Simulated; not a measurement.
Job for the program: R-PBE0/def2-TZVPPD on C2H3N (SMILES CC#N). Files ending in .json are basis or fitting sets from the Basis Set Exchange.

Input:
```yaml
crystal:
  periodic: [false, false, false]
  atoms:
    - {symbol: C, position_ang: [0.26675822, -0.84860920, 4.40908252]}
    - {symbol: C, position_ang: [0.26171059, -0.38812259, 3.03153117]}
    - {symbol: N, position_ang: [0.25803123, -0.02411345, 1.94358457]}
    - {symbol: H, position_ang: [-0.42718583, -1.68109459, 4.52621764]}
    - {symbol: H, position_ang: [1.26733008, -1.17983737, 4.68745030]}
    - {symbol: H, position_ang: [-0.03593447, -0.03916888, 5.07353538]}
basis:
  gaussian:
    orbitals: def2-TZVPPD.json
hamiltonian:
  xc: {name: PBE0}
scf: {lower_state_search: off}
```

Output:

```
WARN dft: RAYON_NUM_THREADS=1 ignored (pool sized by the plan → 1); use --threads N
Functional definition: PBE0
these checks for a lower state are left out or cut short: stability, starts, cluster_reference, orbital_swaps, neighbouring_geometries, increment
integrals: 0.04 GiB planned
704 factors; their error is unknown
mean field: 0.54 GiB planned
mean field evaluation 1: about -3604.2797 eV, gradient 4.9e1 eV
mean field evaluation 2: about -3601.5986 eV, gradient 5.9e1 eV
mean field evaluation 4: about -3609.3857 eV, gradient 1.7e0 eV
mean field evaluation 8: about -3609.3916 eV, gradient 2.5e-2 eV
mean field evaluation 16: about -3609.3909 eV, gradient 4.7e-6 eV
mean field -3609.39087186 eV, -132.6426680079 hartree, gradient 4.7e-6 eV, S^2 0.000000; 0 other end points of the search recorded, 0 dependent functions left out
reference -3609.39089709 eV, -132.6426689350 hartree; 11, 11 occupied and 151, 151 virtual orbitals, 704 factors
Total energy: -3609.39089709 eV, -132.6426689350 hartree
Checks for a lower state left out: stability, starts, cluster_reference, orbital_swaps, neighbouring_geometries, increment
```

The calculation finished and met its thresholds.

Cost: roughly 1.9 core-seconds.
